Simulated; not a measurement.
Input (wB97X/def2-TZVPD):

Input:
```yaml
crystal:
  periodic: [false, false, false]
  atoms:
    - {symbol: C, position_ang: [-0.69427104, 0.10168237, 0.09343098]}
    - {symbol: N, position_ang: [0.73374575, -0.08359398, -0.22798326]}
    - {symbol: H, position_ang: [-1.29485756, -0.61156913, -0.49039330]}
    - {symbol: H, position_ang: [-0.99717077, 1.12609643, -0.16945732]}
    - {symbol: H, position_ang: [-0.92169152, -0.05833282, 1.17075789]}
    - {symbol: H, position_ang: [0.98595737, -1.03212580, 0.11599858]}
    - {symbol: H, position_ang: [1.25716845, 0.55099498, 0.40839111]}
basis:
  gaussian:
    orbitals: def2-TZVPD
hamiltonian:
  xc: {name: wB97X}
```

Output:

```
WARN dft: RAYON_NUM_THREADS=1 ignored (pool sized by the plan → 1); use --threads N
Functional definition: wB97X
integrals: 0.03 GiB planned
608 factors; their error is unknown
integrals: 0.07 GiB planned
266 factors; integrals over basis functions are off by at most 4.2e-6 eV
mean field: 0.42 GiB planned
mean field evaluation 1: about -2605.2384 eV, gradient 4.1e1 eV
mean field evaluation 2: about -2606.0482 eV, gradient 3.7e1 eV
mean field evaluation 4: about -2608.6771 eV, gradient 1.2e0 eV
mean field evaluation 8: about -2608.6604 eV, gradient 4.5e-1 eV
mean field evaluation 16: about -2608.6607 eV, gradient 4.6e-5 eV
mean field -2608.66067278 eV, -95.8665115110 hartree, gradient 4.6e-5 eV, S^2 0.000000; 0 other end points of the search recorded, 0 dependent functions left out
reference -2608.66064405 eV, -95.8665104552 hartree; 9, 9 occupied and 110, 110 virtual orbitals, 608 factors
Total energy: -2608.66064405 eV, -95.8665104552 hartree
```
